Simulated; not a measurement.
The input, for the program:

```yaml
crystal:
  periodic: [false, false, false]
  atoms:
    - {symbol: Mo, position_ang: [0.000000, 0.000000, 0.000000]}
    - {symbol: H, position_ang: [0.000000, 0.000000, 1.657400]}
basis:
  gaussian: {orbitals: def2-SVP}
total_charge: 1
magnetization: {spin_polarized: true, initial_magnetization: 2}
hamiltonian: {xc: hf}
output: {orbitals: {seedname: orbitals}}
```

```sh
$ dft run in.yaml --threads 1 --pin off --events-out ev --progress --plain --max-ram 2393MiB
```

Log:

```
380 factors; integrals over basis functions are off by at most 1.5e-3 eV
mean field evaluation 1: about -1840.0940 eV, gradient 1.4e1 eV
mean field evaluation 2: about -1840.0991 eV, gradient 1.4e1 eV
mean field evaluation 4: about -1841.0794 eV, gradient 1.7e0 eV
mean field evaluation 8: about -1840.9855 eV, gradient 6.9e-1 eV
mean field evaluation 16: about -1843.1463 eV, gradient 4.1e-4 eV
mean field evaluation 32: about -1844.3303 eV, gradient 4.9e-1 eV
mean field evaluation 64: about -1844.2308 eV, gradient 3.8e0 eV
mean field evaluation 96: about -1844.1700 eV, gradient 7.6e-1 eV
mean field evaluation 128: about -1843.5738 eV, gradient 5.1e0 eV
mean field evaluation 160: about -1842.3624 eV, gradient 8.5e0 eV
mean field evaluation 192: about -1843.9693 eV, gradient 2.7e0 eV
mean field evaluation 224: about -1844.2487 eV, gradient 5.4e-1 eV
mean field evaluation 256: about -1843.3240 eV, gradient 1.2e-1 eV
mean field evaluation 288: about -1843.1490 eV, gradient 1.4e0 eV
mean field evaluation 320: about -1843.0897 eV, gradient 3.4e-1 eV
mean field evaluation 352: about -1841.0707 eV, gradient 1.2e0 eV
mean field evaluation 384: about -1843.4344 eV, gradient 6.0e0 eV
mean field evaluation 416: about -1843.4251 eV, gradient 5.4e-1 eV
mean field evaluation 448: about -1844.3191 eV, gradient 9.1e-1 eV
mean field -1844.33379490 eV, -67.7780168283 hartree, gradient 5.2e-6 eV, S^2 3.024863; 14 other end points of the search recorded, 0 dependent functions left out
reference -1844.33379490 eV, -67.7780168283 hartree; 8, 6 occupied and 28, 30 virtual orbitals, 380 factors
Total energy: -1844.33379490 eV, -67.7780168283 hartree
```

Ran on 1 thread of Arm Neoverse V1, shared host: 1.5 s wall, 0.07 GiB peak host memory.
